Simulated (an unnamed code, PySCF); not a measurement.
Molecule: C₂H₂O, charge 0, multiplicity 1. SMILES: C#CO
Geometry: optimised at B3LYP-D3(BJ)/def2-TZVP (unnamed code).


Wanted: enthalpy of formation at 298 K (from the atomisation energy, B3LYP-D3(BJ)/def2-TZVP harmonic zero-point and thermal terms from PySCF, and the atoms' enthalpies of formation in the G2/97 table; no spin-orbit terms, and no core term in the frozen-core levels), in kJ/mol. Valence correlation only, unless marked. Open shells are spin-unrestricted. No spin-orbit coupling. Non-relativistic. The coupled-cluster limit lacks core correlation, which all-electron functionals hold. CBS(X,Y): correlation extrapolated as X^-3; Hartree-Fock from the larger set.

```
level                       program  enthalpy of formation at 298 K (kJ/mol)
-------------------  --------------  ---------------------------------------
HF/STO-3G                   unnamed                                    730.9
HSE06-D4/def2-TZVPD  unnamed + dftd4                                     82.5
```

### Question
Estimate the value at CCSD(T)/CBS(cc-pVTZ,cc-pVQZ) as computed with the unnamed code.

### Answer
100.9 kJ/mol, so HSE06-D4/def2-TZVPD differs from it by -18.4 kJ/mol.
